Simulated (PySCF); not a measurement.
# C4H7N: the cost of one run

Program: PySCF 2.14.0. Level of theory: levels as typed in each script, gas phase, geometry from GFN2-xTB. These are calculated values, not measurements.

### Step 1. Where the work starts

SMILES `CC1CC=N1`, 12 atoms, charge 0, spin multiplicity 1.

Bond lengths: C1–C2 1.514 Å, C1–H6 1.088 Å, C1–H7 1.088 Å, C1–H8 1.087 Å, C2–C3 1.554 Å, C2–N5 1.483 Å, C2–H9 1.092 Å, C3–C4 1.492 Å, C3–H10 1.088 Å, C3–H11 1.089 Å, C4–N5 1.277 Å, C4–H12 1.078 Å. Angles: C2–C1–H6 110.2°, C2–C1–H7 110.1°, C2–C1–H8 109.8°, H6–C1–H7 109.1°, H6–C1–H8 108.5°, H7–C1–H8 109.1°, C1–C2–C3 117.1°, C1–C2–N5 114.3°, C1–C2–H9 110.9°, C3–C2–N5 88.0°, C3–C2–H9 114.0°, N5–C2–H9 110.7°, C2–C3–C4 81.3°, C2–C3–H10 115.2°, C2–C3–H11 116.4°, C4–C3–H10 115.7°, C4–C3–H11 116.2°, H10–C3–H11 109.7° and more.

Geometry (Å):

```tsv
atom	x (Å)	y (Å)	z (Å)
C1	-1.7340	-0.0247	0.2727
C2	-0.4237	0.0026	-0.4859
C3	0.6428	1.0320	-0.0204
C4	1.3980	-0.2216	0.2682
N5	0.5230	-1.0732	-0.1055
H6	-1.5479	-0.0568	1.3440
H7	-2.3194	0.8621	0.0393
H8	-2.3020	-0.9089	-0.0047
H9	-0.5980	-0.0005	-1.5640
H10	0.3657	1.6272	0.8477
H11	1.0598	1.6781	-0.7912
H12	2.3824	-0.4189	0.6593
```

### Step 2. Removing and adding an electron (B3LYP/def2-svpd)

The input, input.py:

```python
import numpy as np
from pyscf import gto, scf, dft
from pyscf.scf import atom_ks, atom_hf
from scipy.linalg import block_diag

def solve(mol, dm0=None, hcore=None):
    mf = (dft.UKS if mol.spin else dft.RKS)(mol, xc='b3lyp')
    mf.grids.level = 3
    mf = mf.density_fit(auxbasis='def2-universal-jkfit')
    mf.conv_tol, mf.max_cycle = 1e-8, 80
    if hcore is not None:
        mf.get_hcore = lambda *args: hcore
    mf.kernel(dm0)
    if not mf.converged:
        mf = mf.newton().run(mf.mo_coeff, mf.mo_occ, max_cycle=30)
    assert mf.converged, 'SCF not converged'
    return mf

mol = gto.M(atom='''
C     -1.73396    -0.02469     0.27268
C     -0.42374     0.00264    -0.48585
C      0.64284     1.03197    -0.02036
C      1.39797    -0.22156     0.26822
N      0.52296    -1.07319    -0.10551
H     -1.54794    -0.05678     1.34402
H     -2.31942     0.86207     0.03925
H     -2.30197    -0.90891    -0.00466
H     -0.59798    -0.00054    -1.56403
H      0.36566     1.62716     0.84769
H      1.05985     1.67811    -0.79115
H      2.38244    -0.41890     0.65926
''', basis='def2-svpd', charge=0, spin=0, verbose=4)
mf = solve(mol)
out = dict(e0=mf.e_tot, dm0=mf.make_rdm1(), c=mf.mo_coeff, occ=mf.mo_occ, eps=mf.mo_energy)
for name, dq, spin in [('cation', 1, 1), ('anion', -1, 1)]:
    ion = mol.copy().set(charge=mol.charge + dq, spin=spin).build()
    mi = solve(ion)
    if spin and dq > 0 and mol.nao < 130:
        c, _, stable, _ = mi.stability(return_status=True)
        if not stable:
            mi = solve(ion, mi.make_rdm1(c, mi.mo_occ))
    print(name, 'vertical energy change / eV', (mi.e_tot - mf.e_tot) * 27.211386)
    out.update({'e_' + name: mi.e_tot, 'dm_' + name: mi.make_rdm1(), 's2_' + name: mi.spin_square()[0], 'eps_' + name: mi.mo_energy, 'occ_' + name: mi.mo_occ})
# spherically averaged free atoms, for the promolecule
atm = atom_ks.get_atm_nrks(mol, xc='b3lyp')
pro = block_diag(*[(atm[a[0]][2] * atm[a[0]][3]) @ atm[a[0]][2].T for a in mol._atom])
np.savez('result.npz', pro=pro, **out)
```

Launch:

```console
OMP_NUM_THREADS=1 python input.py
```

**Question.** How long does this run take on 1 thread of Arm Neoverse V2, shared host, and how much memory does it need?

About 1.8 min, with a peak of 0.71 GiB.
